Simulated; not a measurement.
# CH2BN (SMILES [H]B([H])C#N): levels of theory compared

Wanted: a comparison of 6 runs (B2PLYP/STO-3G, PBE/STO-3G, r2SCAN0/STO-3G, wB97M-V/STO-3G, RPA@PBE/STO-3G, CCSDTQ/STO-3G) of CH2BN. 

The calculation is run with an electronic-structure code.

78 further runs of the same task are left out: 10 that didn't finish, 68 set aside as unsound or not needed.

**1. Starting point**

CH2BN: 5 atoms, total charge 0, spin state singlet. As SMILES, `[H]B([H])C#N`. The N5–C4 distance was set to 1.724 Å, away from the relaxed value.

Bond lengths: B1–C4 1.511 Å, C4–N5 1.724 Å, B1–H2 1.166 Å, B1–H3 1.166 Å. Angles: B1–C4–N5 180.0°, H2–B1–C4 118.9°, H3–B1–C4 118.9°, H2–B1–H3 122.2°.

**2. A single-point energy at B2PLYP/STO-3G (run 1)**

The input, job.yaml:

```yaml
crystal:
  periodic: [false, false, false]
  atoms:
    - symbol: B
      position_ang: [0.590246, 1.025745, 0.016375]
    - symbol: H
      position_ang: [1.755366, 1.004175, 0.066195]
    - symbol: H
      position_ang: [-0.011764, 2.024185, -0.019095]
    - symbol: C
      position_ang: [-0.164164, -0.283425, -0.004175]
    - symbol: "N"
      position_ang: [-1.023660, -1.777940, -0.027800]
basis:
  gaussian:
    orbitals: STO-3G
hamiltonian:
  xc: {name: B2PLYP}
correlation:
  frozen_orbitals: {B: 1, C: 1, H: 0, "N": 1}
accuracy: high
```

Launch:

```bash
$ dft run job.yaml --threads 1 --pin off --max-ram 2610MiB --events-out events.jsonl --progress --plain --runs-dir runs
```

Log:

```text
Warning: RAYON_NUM_THREADS=1 ignored (pool sized by the plan → 1); use --threads N
Functional definition: B2PLYP
  name "B2PLYP"
  parameter a = 0.53
  parameter c = 0.27
  exchange = (1 - a)*b88_x + a*exact_x
  correlation = (1 - c)*lyp_c + c*(mp2_os + mp2_ss)
288 factors; integrals over basis functions are off by at most 1.7e-8 eV
mean field evaluation 1: about -3172.5082 eV, gradient 5.0e1 eV
mean field evaluation 2: about -3172.4521 eV, gradient 5.0e1 eV
mean field evaluation 4: about -3169.6540 eV, gradient 5.8e1 eV
mean field evaluation 8: about -3179.9443 eV, gradient 9.4e-1 eV
mean field evaluation 16: about -3179.9643 eV, gradient 1.9e-8 eV
mean field -3179.96425850 eV, -116.8615310427 hartree, gradient 1.9e-8 eV, S^2 0.000000; 3 other end points of the search recorded, 0 dependent functions left out; unrestricted orbitals would lower it
3 core orbitals not correlated: weight in the atoms' cores, before any rotation towards them, 1.000 or more for the frozen orbitals, at most 0.000 for the correlated occupied ones
reference -3179.96427484 eV, -116.8615316433 hartree; 7, 7 occupied and 7, 7 virtual orbitals, 288 factors
second order -9.02199564 eV of doubles, -0.00000000 eV of singles
Total energy: -3182.40021367 eV, -116.9510507439 hartree
```

It took 1.3 s on 1 thread of Arm Neoverse V2, shared host; peak memory 0.092 GiB.

**3. The energy at PBE/STO-3G (run 2)**

The input, in.yaml:

```yaml
crystal:
  periodic: [false, false, false]
  atoms:
    - {symbol: B, position_ang: [0.590246, 1.025745, 0.016375]}
    - {symbol: H, position_ang: [1.755366, 1.004175, 0.066195]}
    - {symbol: H, position_ang: [-0.011764, 2.024185, -0.019095]}
    - {symbol: C, position_ang: [-0.164164, -0.283425, -0.004175]}
    - {symbol: "N", position_ang: [-1.023660, -1.777940, -0.027800]}
basis:
  gaussian:
    orbitals: STO-3G
hamiltonian:
  xc: pbe
accuracy: high
```

Launch:

```bash
$ dft run in.yaml --threads 1 --pin off --max-ram 2610MiB --events-out events.jsonl --progress --plain --runs-dir runs
```

Log:

```text
Warning: RAYON_NUM_THREADS=1 ignored (pool sized by the plan → 1); use --threads N
Functional definition: PBE
  name "PBE"
  parameter kappa = 0.804
  parameter beta = 0.06672455060314922
  exchange = pbe_x(kappa = kappa, mu = beta*pi^2/3)
  correlation = pbe_c(beta = beta)
288 factors; integrals over basis functions are off by at most 1.7e-8 eV
mean field evaluation 1: about -3182.6440 eV, gradient 2.4e1 eV
mean field evaluation 2: about -3127.7463 eV, gradient 1.0e2 eV
mean field evaluation 4: about -3163.8553 eV, gradient 7.7e1 eV
mean field evaluation 8: about -3183.9264 eV, gradient 1.2e-3 eV
mean field evaluation 16: about -3179.4546 eV, gradient 2.4e0 eV
mean field -3183.92635358 eV, -117.0071353512 hartree, gradient 2.3e-8 eV, S^2 0.000000; 1 other end points of the search recorded, 0 dependent functions left out
reference -3183.92635521 eV, -117.0071354113 hartree; 10, 10 occupied and 7, 7 virtual orbitals, 288 factors
Total energy: -3183.92635521 eV, -117.0071354113 hartree
```

Wall time 0.85 s (1 thread of Arm Neoverse V2, shared host).

Runs 3 to 5 aren't shown in full; the table further down has their settings and results.

**4. A single-point energy at CCSDTQ/STO-3G (run 6)**

The input, input.yaml:

```yaml
crystal:
  periodic: [false, false, false]
  atoms:
    - {symbol: B, position_ang: [0.590246, 1.025745, 0.016375]}
    - {symbol: H, position_ang: [1.755366, 1.004175, 0.066195]}
    - {symbol: H, position_ang: [-0.011764, 2.024185, -0.019095]}
    - {symbol: C, position_ang: [-0.164164, -0.283425, -0.004175]}
    - {symbol: "N", position_ang: [-1.023660, -1.777940, -0.027800]}
basis:
  gaussian:
    orbitals: STO-3G
correlation:
  method: ccsdtq
  frozen_orbitals: {B: 1, C: 1, H: 0, "N": 1}
accuracy: high
scf:
  omitted_lower_state_checks: [cluster_reference, increment]
```

Launch:

```bash
$ dft run input.yaml --threads 1 --pin off --max-ram 2610MiB --events-out events.jsonl --progress --plain --runs-dir runs
```

Log:

```text
Warning: RAYON_NUM_THREADS=1 ignored (pool sized by the plan → 1); use --threads N
[... 14 lines left out ...]
3 core orbitals not correlated: weight in the atoms' cores, before any rotation towards them, 1.000 or more for the frozen orbitals, at most 0.000 for the correlated occupied ones
[... 186 lines left out ...]
Total energy: -3171.26216890 eV, -116.5417351484 hartree
Checks for a lower state left out: cluster_reference, increment
```

Wall time 42 s (1 thread of Arm Neoverse V2, shared host); peak memory 0.12 GiB.

**5. All runs side by side**

| run | level | frozen core orbitals | energy (Eh) | wall time |
| --- | --- | --- | --- | --- |
| 1 | B2PLYP/STO-3G | 3 | -116.951051 | 1.3 s |
| 2 | PBE/STO-3G | – | -117.007135 | 0.85 s |
| 3 | r2SCAN0/STO-3G | – | -117.035897 | 1.7 s |
| 4 | wB97M-V/STO-3G | – | -117.101905 | 14 s |
| 5 | RPA@PBE/STO-3G | 3 | -116.744703 | 1.3 s |
| 6 | CCSDTQ/STO-3G | 3 | -116.541735 | 42 s |

**6. Outcome**

| quantity | value |
| --- | --- |
| run 6: total energy | -116.54174 Eh |
| run 6: correlation energy (3 core orbitals frozen) | -167.2 mEh |
| run 6: T1 diagnostic | 0.063 |

**Reading.** Totals of different functionals can't be ranked against each other. In runs 1, 5, 6 the log says that unrestricted orbitals would lower the reference, so the values rest on an unstable closed-shell determinant (other closed-shell runs at this shape may share the fault). In runs 1, 2, 3, 4, 5, 6 the basis is minimal, so the values are rough. All runs together took 60 s, the longest 42 s.
